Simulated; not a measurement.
System: C$_{4}$H$_{7}$Cl$_{2}$, charge 0, multiplicity 2. It need not be the lowest isomer of its formula. 
Structure (B3LYP-D3(BJ)/def2-TZVP minimum search):
SMILES: C[C@H](Cl)[CH]CCl
```xyz
13

C     -2.1989     0.7967     0.2529
C     -0.9693    -0.0099    -0.0990
C      0.1692     0.1601     0.8068
C      1.5374    -0.0979     0.3666
Cl     2.1966     1.3899    -0.5417
Cl    -1.4249    -1.8362    -0.0756
H     -1.9619     1.8605     0.1745
H     -3.0208     0.5711    -0.4243
H     -2.5208     0.5866     1.2732
H     -0.6744     0.1380    -1.1360
H     -0.0132     0.4984     1.8188
H      1.6066    -0.9053    -0.3578
H      2.2353    -0.2553     1.1815
```
Charge 0, spin multiplicity 2.


Quantity: enthalpy of formation at 298 K (from the atomisation energy, B3LYP-D3(BJ)/def2-TZVP harmonic zero-point and thermal terms from the program, and the atoms' enthalpies of formation in the G2/97 table; no spin-orbit terms, and no core term in the frozen-core levels), in kJ/mol. Valence correlation only, unless marked. UHF or UKS for open shells. Spin-orbit coupling is left out. No relativistic terms. The coupled-cluster limit lacks core correlation, which all-electron functionals hold. Basis-set limits of correlation are two-point, X^-3; Hartree-Fock from the larger set.

```
level                                        program  enthalpy of formation at 298 K (kJ/mol)
------------------------------------  --------------  ---------------------------------------
HF/6-31G*                                    unnamed                                   1245.0
PBE/def2-TZVPD                               unnamed                                   -112.4
revPBE/def2-TZVPD                            unnamed                                     66.9
r2SCAN/def2-TZVPD                            unnamed                                    -37.6
r2SCAN-D4/def2-TZVPD                 unnamed + dftd4                                    -45.6
PBE0/STO-3G                                  unnamed                                   -920.8
PBE0-D3(BJ)/def2-TZVP                unnamed + dftd3                                    -67.0
r2SCANh-D4/def2-TZVPD                unnamed + dftd4                                    -20.7
r2SCAN0-D4/def2-TZVPD                unnamed + dftd4                                     14.3
HSE06-D4/def2-TZVPD                  unnamed + dftd4                                    -70.7
LC-wPBE-D3(BJ)/def2-TZVPD            unnamed + dftd3                                    -23.5
wB97X-V/def2-TZVPD                           unnamed                                     -8.4
B2GP-PLYP-D3(BJ)/def2-TZVPD          unnamed + dftd3                                     51.9
B2PLYP/def2-TZVPD                            unnamed                                     65.2
MP2/cc-pV(D+d)Z                              unnamed                                    291.0
MP2/cc-pV(T+d)Z                              unnamed                                     51.2
RI-MP2/CBS(cc-pV(T+d)Z,cc-pV(Q+d)Z)          unnamed                                    -71.8
SCS-MP2/6-31G*                               unnamed                                    409.3
SCS-MP2/cc-pV(D+d)Z                          unnamed                                    340.6
CCSD(T)/cc-pwCVTZ                            unnamed                                    121.7
CCSD(T)/CBS(cc-pV(T+d)Z,cc-pV(Q+d)Z)         unnamed                                      5.1
```
